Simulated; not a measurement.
in.yaml

```yaml
crystal:
  periodic: [false, false, false]
  atoms:
    - {symbol: Al, position_ang: [0.000000, 0.000000, 1.587667]}
    - {symbol: N, position_ang: [0.000000, 0.000000, -0.204933]}
    - {symbol: C, position_ang: [0.000000, 0.000000, -1.382733]}
basis:
  gaussian: {orbitals: 6-31G}
total_charge: 1
magnetization: {spin_polarized: true, initial_magnetization: 3}
hamiltonian: {xc: {name: PBE0}}
correlation: {method: ccsdt_q_b, electrons: outside_noble_gas}
```

```sh
$ dft run in.yaml --threads 1 --pin off --events-out ev --progress --plain --max-ram 2393MiB
```

The program prints:

```
668 factors; integrals over basis functions are off by at most 9.3e-8 eV
mean field evaluation 1: about -9069.5036 eV, gradient 6.3e1 eV
mean field evaluation 2: about -9069.6817 eV, gradient 6.3e1 eV
mean field evaluation 4: about -9100.0517 eV, gradient 1.8e1 eV
mean field evaluation 8: about -9102.2807 eV, gradient 1.7e-1 eV
mean field evaluation 16: about -9102.3261 eV, gradient 6.3e-4 eV
mean field evaluation 32: about -9098.2744 eV, gradient 1.3e-6 eV
mean field evaluation 64: about -9062.5816 eV, gradient 1.6e1 eV
mean field -9102.32605065 eV, -334.5043125831 hartree, gradient 5.5e-6 eV, S^2 3.799185; 2 other end points of the search recorded, 0 dependent functions left out
7 core orbitals not correlated: weight in the atoms' cores, before any rotation towards them, 1.000 or more for the frozen orbitals, at most 0.000 for the correlated occupied ones
reference -9081.58548467 eV, -333.7421108419 hartree; 7, 4 occupied and 17, 20 virtual orbitals, 668 factors
second order -5.27768738 eV of doubles, -0.22458439 eV of singles
cycle   1  -5.12085309 eV  change    3.8e-1 eV  update   1.0e-1
cycle   2  -5.48917199 eV  change   -3.7e-1 eV  update   5.0e-2
cycle   3  -5.71661982 eV  change   -2.3e-1 eV  update   2.8e-2
cycle   4  -5.73200881 eV  change   -1.5e-2 eV  update   1.5e-2
cycle   5  -5.73764778 eV  change   -5.6e-3 eV  update   9.9e-3
cycle   6  -5.75173385 eV  change   -1.4e-2 eV  update   4.6e-3
cycle   7  -5.75722090 eV  change   -5.5e-3 eV  update   2.5e-3
cycle   8  -5.75594736 eV  change    1.3e-3 eV  update   8.9e-4
cycle   9  -5.75638089 eV  change   -4.3e-4 eV  update   4.2e-4
cycle  10  -5.75623587 eV  change    1.5e-4 eV  update   2.0e-4
cycle  11  -5.75639510 eV  change   -1.6e-4 eV  update   1.1e-4
cycle  12  -5.75643104 eV  change   -3.6e-5 eV  update   4.8e-5
cycle  13  -5.75648145 eV  change   -5.0e-5 eV  update   2.4e-5
cycle  14  -5.75647957 eV  change    1.9e-6 eV  update   9.1e-6
cycle  15  -5.75647441 eV  change    5.2e-6 eV  update   4.2e-6
cycle  16  -5.75647123 eV  change    3.2e-6 eV  update   1.7e-6
cycle  17  -5.75646960 eV  change    1.6e-6 eV  update   9.3e-7
cycle  18  -5.75646911 eV  change    5.0e-7 eV  update   5.0e-7
perturbative correction -0.03542254 eV, -0.0013017543 hartree
Total energy: -9087.37737632 eV, -333.9549589341 hartree
```

Ran on 1 thread of Arm Neoverse V1, shared host: 11 s wall, 0.19 GiB peak host memory.
